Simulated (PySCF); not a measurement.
## Two-dimensional NMR puzzle

Compound of formula C3H4N2O. Correlations simulated from computed shifts and couplings:

HSQC (one-bond C–H):
| δH | δC | ¹J(C,H) (Hz) |
| --- | --- | --- |
| 8.14 | 167.6 | 218 |
| 2.55 | 13.4 | 138 |

HMBC (two and three bonds, |J| ≥ 2.5 Hz):
| δH | δC [abs. J in Hz] |
| --- | --- |
| 8.14 | 187.0 [8.8] |
| 2.55 | 187.0 [7.2] |

Carbons without hydrogens: δ 187.0.

Calculated, not measured (PySCF 2.14): PBE0-D3(BJ)/def2-SVP geometry, spin–spin couplings from B3LYP/pcJ-1 (spin–dipole term only in couplings to heteroatoms), NMR shieldings at B3LYP/pcSseg-2/GIAO. One computed conformer, in vacuum, averaged over atoms made equivalent by symmetry, fast rotation or ring inversion, non-relativistic.

Chemical shifts δ = σref − σ; TMS for ¹H, ¹³C, all at this level.

Exchangeable hydrogens are left out of these lists, and C,H couplings along chains are those of one rotamer, so weak HMBC peaks may be missing or extra.

Problem. Which molecule is this?

Solution. SMILES O1C(C)=NC=N1.

Mapped SMILES: `[CH3:1][c:2]1[n:3][cH:4][n:5][o:6]1` (H(Xn): hydrogen on atom n).

1. δC 187.0 is C2, a substituted aromatic carbon next to the ring oxygen.
2. δC 167.6 is C4, an aromatic CH between two ring heteroatoms (δH 8.14).
3. δC 13.4 is C1, a methyl carbon on an aromatic ring (δH 2.55).
4. HMBC from δH 8.14 reaches the proton-free carbon C2.
5. HMBC from δH 2.55 reaches the proton-free carbon C2.

This is the structure that produced the data.

Shifts are as computed. Against solution values, carbons near 30 ppm lie about +3 ppm off and those near 130 ppm about +8 ppm. Of 1211 compounds with measured shifts, 218 miss one by over three times the rms of a fit or turn the order of signals round; such compounds aren't used in these exercises.

Wall time of the runs with 10 atoms in the input: B3LYP/pcJ-1 indirect spin-spin coupling, 20 s; B3LYP/pcSseg-2 NMR shielding, 26 s. They ran on one thread of Arm Neoverse V1. Each time covers all that its run computed. The hosts were shared, so the times are rough.
